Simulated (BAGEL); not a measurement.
**SiHCl (SMILES [SiH]Cl): NEVPT2(12,9)/cc-pVTZ (density fitting with cc-pvqz-jkfit)**

Aim: the vertical singlet–triplet gap of SiHCl at NEVPT2(12,9)/cc-pVTZ (density fitting with cc-pvqz-jkfit), from 2 runs. 

The calculation is run with BAGEL 1.2.2.

2 further runs of the same task are left out: 2 set aside as unsound or not needed.

## 1. The structure to begin with

The species is SiHCl (3 atoms), meant as a singlet with charge 0. As SMILES, `[SiH]Cl`. The coordinates come from a PBE0-D4/def2-TZVP relaxation.

Bond lengths: Si1–Cl2 2.077 Å, Si1–H3 1.529 Å. Angles: Cl2–Si1–H3 94.7°.

## 2. The energy at NEVPT2(12,9)/cc-pVTZ (density fitting with cc-pvqz-jkfit)

The input, calc.json:

```json
{ "bagel": [

{
  "title": "molecule",
  "basis": "cc-pvtz.json",
  "df_basis": "cc-pvqz-jkfit",
  "angstrom": true,
  "geometry": [
    { "atom": "Si", "xyz": [      -0.548300,       0.570970,      -0.233910 ] },
    { "atom": "Cl", "xyz": [       1.275420,       0.352820,       0.736230 ] },
    { "atom": "H", "xyz": [      -0.727130,      -0.923790,      -0.502320 ] }
  ]
},

{ "title": "hf" },

{ "title": "nevpt2", "nstate": 1, "nact": 9, "nclosed": 10, "maxiter": 200, "natocc": true, "ncore": 10 },

{ "title": "print", "file": "orbitals.molden", "orbitals": true }

]}
```

The basis set cc-pVTZ is read from a file made from the Basis Set Exchange's data (not shown).

Command:

```console
$ BAGEL_NUM_THREADS=1 BAGEL calc.json > calc.out
```

What it wrote:

```text
* using 1 threads per process

  ===============================================================
  ===============================================================

  *** Geometry ***

  { "atom" : "Si", "xyz" : [     -1.036137,      1.078977,     -0.442026 ] },
  { "atom" : "Cl", "xyz" : [      2.410194,      0.666733,      1.391273 ] },
  { "atom" : "H", "xyz" : [     -1.374077,     -1.745710,     -0.949247 ] },

  Number of auxiliary basis functions:      347

  Since a DF basis is specified, we compute 2- and 3-index integrals:
    o Being stored without compression. Storage requirement is 0.019 GB

  Number of basis functions:       82
  Number of electrons      :       32

    * METHOD: MOLECULE                             0.12

  *** RHF ***

  === Nuclear Repulsion ===
    68.8355159980

      * DIIS with orbital gradients will be used.

  === RHF iteration (cc-pvtz.json) ===
      0       -749.00420723          0.00773191           0.04
      1       -749.03505284          0.00336819           0.03
      2       -749.04029094          0.00093361           0.03
      3       -749.04099192          0.00015631           0.03
      4       -749.04101811          0.00006684           0.03
      5       -749.04102258          0.00001859           0.03
      6       -749.04102292          0.00000493           0.04
      7       -749.04102295          0.00000119           0.04
      8       -749.04102295          0.00000049           0.04
      9       -749.04102295          0.00000014           0.04
     10       -749.04102295          0.00000004           0.04
     11       -749.04102295          0.00000002           0.04
     12       -749.04102295          0.00000001           0.04
    * SCF iteration converged.

    * Permanent dipole moment:
           (    0.423871,     0.080349,     0.240459) a.u.

    * METHOD: HF                                   0.61

    * freezing 10 orbitals
  ---------------------------
      CASSCF calculation
  ---------------------------

    * nstate   :      1
    * nclosed  :     10
    * nact     :      9
    * nvirt    :     63
  === CASSCF iteration (cc-pvtz.json) ===

    * Using the second-order algorithm

      0  0      -749.05657936     1.38e-03      0.13

      1  0      -749.08287919     1.04e-03      0.37

      2  0      -749.08906284     3.49e-04      0.43

      3  0      -749.08971895     2.03e-04      0.40

      4  0      -749.09011897     1.90e-04      0.25

      5  0      -749.09056685     1.91e-04      0.27

      6  0      -749.09106893     1.75e-04      0.29

      7  0      -749.09150798     1.46e-04      0.29

      8  0      -749.09179608     1.20e-04      0.27

      9  0      -749.09195150     9.34e-05      0.46

     10  0      -749.09202629     6.73e-05      0.44

     11  0      -749.09205948     4.56e-05      0.51

     12  0      -749.09207332     2.96e-05      0.53

     13  0      -749.09207885     1.88e-05      0.48

     14  0      -749.09208099     1.17e-05      0.41

     15  0      -749.09208181     7.24e-06      0.44

     16  0      -749.09208212     4.46e-06      0.42

     17  0      -749.09208224     2.73e-06      0.39

     18  0      -749.09208228     1.67e-06      0.41

     19  0      -749.09208230     1.02e-06      0.40

     20  0      -749.09208230     6.27e-07      0.38

     21  0      -749.09208231     3.83e-07      0.39

     22  0      -749.09208231     2.35e-07      0.39

     23  0      -749.09208231     1.44e-07      0.39

     24  0      -749.09208231     8.81e-08      0.40

     25  0      -749.09208231     5.41e-08      0.37

     26  0      -749.09208231     3.32e-08      0.37

     27  0      -749.09208231     2.04e-08      0.37

     28  0      -749.09208231     1.26e-08      0.36

     29  0      -749.09208231     7.76e-09      0.32

    * Second-order optimization converged. *

     guess   0:   closed 111111...            open .........

  === FCI iteration ===

      0  0      -749.03975092     2.80e-03      0.01
      1  0      -749.08830015     9.08e-04      0.00
      2  0      -749.09186011     2.48e-04      0.00
      3  0      -749.09205803     7.99e-05      0.00
      4  0      -749.09208085     2.07e-05      0.00
      5  0      -749.09208222     5.59e-06      0.00
      6  0      -749.09208230     1.37e-06      0.00
      7  0      -749.09208231     3.68e-07      0.00
      8  0      -749.09208231     9.71e-08      0.00
      9  0      -749.09208231     2.65e-08      0.00
     10  0      -749.09208231     6.68e-09      0.00
     11  0      -749.09208231     1.63e-09      0.00
     12  0      -749.09208231     4.11e-10      0.00
     13  0      -749.09208231     1.02e-10      0.00
     14  0 *    -749.09208231     2.85e-11      0.00

     * ci vector, state   0, <S^2> = 0.0000
       222222...    -0.9666027382
       22222.2..     0.2068033579
       2222.2.2.     0.0697714114
       222.22..2     0.0512182967

  === DF-NEVPT2 calculation ===

    * 3-index integral transformation done
    * assembly done

      NEVPT2 correlation energy:   -0.2164748344      0.08

          (+0)      0.0000000000
          (+0)'     0.0000000000
          (+1)      0.0000000000
          (+1)'     0.0000000000
          (+2)      0.0000000000
          (-1)      0.0000000000
          (-1)'    -0.0573639778
          (-2)     -0.1591108566

      NEVPT2 total energy:       -749.3085571424

    * METHOD: NEVPT2                              45.16

    * METHOD: PRINT                                0.01

  ===============================================================
```

Run time: 48 s. Hardware: 1 thread of Intel Xeon 6975P-C (Granite Rapids), shared host; peak memory 1.3 GiB.

## 3. The triplet

The input, input.json:

```json
{ "bagel": [

{
  "title": "molecule",
  "basis": "cc-pvtz.json",
  "df_basis": "cc-pvqz-jkfit",
  "angstrom": true,
  "geometry": [
    { "atom": "Si", "xyz": [   -0.548300,    0.570970,   -0.233910 ] },
    { "atom": "Cl", "xyz": [    1.275420,    0.352820,    0.736230 ] },
    { "atom": "H", "xyz": [   -0.727130,   -0.923790,   -0.502320 ] }
  ]
},
{ "title": "hf" },
{ "title": "casscf", "nstate": 1, "nact": 9, "nclosed": 10, "nspin": 2, "maxiter": 200, "natocc": true },
{ "title": "nevpt2", "nstate": 1, "nact": 9, "nclosed": 10, "nspin": 2, "maxiter": 200, "natocc": true, "ncore": 10 },
{ "title": "print", "file": "orbitals.molden", "orbitals": true }

]}
```

The basis set cc-pVTZ is read from a file made from the Basis Set Exchange's data (not shown).

Command:

```console
$ BAGEL_NUM_THREADS=1 BAGEL input.json > input.out
```

What it wrote:

```text
* using 1 threads per process

  ===============================================================
  ===============================================================

  *** Geometry ***

  { "atom" : "Si", "xyz" : [     -1.036137,      1.078977,     -0.442026 ] },
  { "atom" : "Cl", "xyz" : [      2.410194,      0.666733,      1.391273 ] },
  { "atom" : "H", "xyz" : [     -1.374077,     -1.745710,     -0.949247 ] },

  Number of auxiliary basis functions:      347

  Since a DF basis is specified, we compute 2- and 3-index integrals:
    o Being stored without compression. Storage requirement is 0.019 GB

  Number of basis functions:       82
  Number of electrons      :       32

    * METHOD: MOLECULE                             0.16

  *** RHF ***

  === Nuclear Repulsion ===
    68.8355159980

      * DIIS with orbital gradients will be used.

  === RHF iteration (cc-pvtz.json) ===
      0       -749.00420723          0.00773191           0.04
      1       -749.03505284          0.00336819           0.04
      2       -749.04029094          0.00093361           0.03
      3       -749.04099192          0.00015631           0.04
      4       -749.04101811          0.00006684           0.04
      5       -749.04102258          0.00001859           0.03
      6       -749.04102292          0.00000493           0.04
      7       -749.04102295          0.00000119           0.04
      8       -749.04102295          0.00000049           0.04
      9       -749.04102295          0.00000014           0.04
     10       -749.04102295          0.00000004           0.03
     11       -749.04102295          0.00000002           0.04
     12       -749.04102295          0.00000001           0.03
    * SCF iteration converged.

    * Permanent dipole moment:
           (    0.423871,     0.080349,     0.240459) a.u.

    * METHOD: HF                                   0.59

  ---------------------------
      CASSCF calculation
  ---------------------------

    * nstate   :      1
    * nclosed  :     10
    * nact     :      9
    * nvirt    :     63
  === CASSCF iteration (cc-pvtz.json) ===

    * Using the second-order algorithm

      0  0      -748.98738179     6.85e-03      0.08

      1  0      -749.01726574     1.06e-03      0.38

      2  0      -749.03077514     5.28e-04      0.33

      3  0      -749.03296495     2.73e-04      0.35

      4  0      -749.03346809     1.77e-04      0.34

      5  0      -749.03366075     1.13e-04      0.33

      6  0      -749.03374373     7.14e-05      0.38

      7  0      -749.03377825     4.49e-05      0.27

      8  0      -749.03379197     2.80e-05      0.42

      9  0      -749.03379726     1.73e-05      0.40

     10  0      -749.03379925     1.06e-05      0.44

     11  0      -749.03379999     6.50e-06      0.42

     12  0      -749.03380027     3.95e-06      0.43

     13  0      -749.03380037     2.39e-06      0.42

     14  0      -749.03380041     1.45e-06      0.43

     15  0      -749.03380042     8.78e-07      0.37

     16  0      -749.03380042     5.32e-07      0.36

     17  0      -749.03380043     3.22e-07      0.37

     18  0      -749.03380043     1.96e-07      0.36

     19  0      -749.03380043     1.19e-07      0.37

     20  0      -749.03380043     7.25e-08      0.38

     21  0      -749.03380043     4.43e-08      0.35

     22  0      -749.03380043     2.71e-08      0.27

     23  0      -749.03380043     1.67e-08      0.33

     24  0      -749.03380043     1.03e-08      0.34

     25  0      -749.03380043     6.38e-09      0.31

    * Second-order optimization converged. *

     guess   0:   closed 11111....            open .....11..

  === FCI iteration ===

      0  0      -748.99945299     3.10e-03      0.00
      1  0      -749.03191099     8.06e-04      0.00
      2  0      -749.03365526     2.39e-04      0.00
      3  0      -749.03378965     6.09e-05      0.00
      4  0      -749.03379939     1.78e-05      0.00
      5  0      -749.03380031     5.36e-06      0.00
      6  0      -749.03380041     2.38e-06      0.00
      7  0      -749.03380043     6.88e-07      0.00
      8  0      -749.03380043     1.93e-07      0.00
      9  0      -749.03380043     5.63e-08      0.00
     10  0      -749.03380043     1.68e-08      0.00
     11  0      -749.03380043     5.13e-09      0.00
     12  0      -749.03380043     1.47e-09      0.00
     13  0      -749.03380043     4.29e-10      0.00
     14  0      -749.03380043     1.20e-10      0.00
     15  0 *    -749.03380043     3.37e-11      0.00

     * ci vector, state   0, <S^2> = 2.0000
       22222aa..    -0.9854027596
       2222.aa2.     0.0757494428
       222.2aa.2     0.0622869062
       2222.2aa.    -0.0539641914

    * METHOD: CASSCF                               9.35

    * freezing 10 orbitals

  === DF-NEVPT2 calculation ===

    * 3-index integral transformation done
    * assembly done

      NEVPT2 correlation energy:   -0.2151477205      0.09

          (+0)      0.0000000000
          (+0)'     0.0000000000
          (+1)      0.0000000000
          (+1)'     0.0000000000
          (+2)      0.0000000000
          (-1)      0.0000000000
          (-1)'    -0.0582020934
          (-2)     -0.1569456271

      NEVPT2 total energy:       -749.2489481478

    * METHOD: NEVPT2                              33.02

    * METHOD: PRINT                                0.01

  ===============================================================
```

Wall time 46 s (1 thread of Intel Xeon 6975P-C (Granite Rapids), shared host); peak memory 1.2 GiB.

## 4. Results

At NEVPT2(12,9)/cc-pVTZ (density fitting with cc-pvqz-jkfit), 10 core orbitals frozen:

| quantity | value |
| --- | --- |
| singlet: total energy | -749.30856 Eh |
| triplet: total energy | -749.24895 Eh |
| vertical energy of the triplet above the singlet | 1.622 eV |

At this shape the triplet lies 1.62 eV (157 kJ/mol) above the singlet.
